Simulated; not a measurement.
Born–Oppenheimer molecular dynamics of BFH3N (6 atoms, charge 0, multiplicity 1). It starts at the highest image of a converged band. Of that band: Neighbouring images differ by up to 1.8 eV, so the band resolves the path poorly. A vibrational analysis at the climbing image gives one clearly imaginary mode, 848i cm⁻¹: a first-order saddle point.

Computed with RKS B3LYP-D4/def2-SVP.

```yaml
ensemble: NVE (velocity Verlet)
time_step: 0.5 fs
steps_asked: 200
starting_velocities_drawn_for: 300 K
seed: 3603
```

First frame:

```xyz
6
Properties=species:S:1:pos:R:3
B -0.448 -0.301 0.450
H 0.923 -0.076 0.790
F 1.330 0.414 -0.108
N -1.278 -0.074 -0.611
H -2.257 -0.342 -0.608
H -0.948 0.379 -1.460
```

(1) What does the run give?

(2) What happens to the structure?

(3) How do temperature and energy run in time?

## Answers

(1) All steps were run.

```
steps done                                               : 200
time covered                                             : 100 fs
mean temperature over the second half                    : 235 K
spread of the potential energy over the second half      : 7.3 meV per atom
mean potential energy of the second half above the start : 5.6 meV per atom
```

The conserved energy stayed within 0.12 meV per atom of its start (net change -0.002 meV per atom), so the integration is sound. A run of 0.1 ps of so small a system gives no equilibrium averages. The orbitals stay closed-shell, which can raise the energy where a bond breaks towards radicals; this wasn't checked here.

(2) Between its relaxed ends the band would form H2–F3 and break B1–H2, B1–F3. These pairs go: H2–F3 1.10 → 0.92 Å, B1–H2 1.43 → 2.38 Å, B1–F3 2.00 → 3.00 Å. In the last frame they stand as after the step (other bonds may differ from the relaxed reactants and products). It ends as BH2N + FH. Pairs count as bonded within 1.25 times the sum of covalent radii (0.12 Å more for H–H). This is one draw of velocities; another would differ in detail.

(3) 
```csv
time (fs),T (K),potential energy less start (eV),conserved less start (meV/atom)
0,300,0.000,0.00
3,204,0.050,0.06
6,121,0.093,0.10
9,203,0.050,0.01
12,219,0.042,0.06
15,178,0.063,0.04
18,116,0.096,0.06
21,183,0.061,0.08
24,321,-0.011,0.03
27,353,-0.027,0.03
30,313,-0.007,0.06
33,336,-0.018,0.07
36,446,-0.076,-0.01
39,388,-0.045,0.07
42,287,0.007,0.05
45,256,0.023,0.06
48,317,-0.008,0.08
51,391,-0.047,-0.02
54,282,0.010,0.08
57,255,0.024,0.08
60,361,-0.032,-0.01
63,367,-0.034,0.06
66,297,0.002,0.04
69,209,0.047,0.03
72,202,0.051,0.07
75,274,0.014,0.05
78,252,0.025,0.00
81,125,0.091,0.05
84,93,0.108,0.11
87,204,0.050,0.03
90,248,0.027,-0.02
93,136,0.086,0.10
96,106,0.101,0.08
99,215,0.044,-0.02
```

Time of the run: 4.2 min on 1 thread of Arm Neoverse V1, on a shared host, peak memory 0.099 GiB.
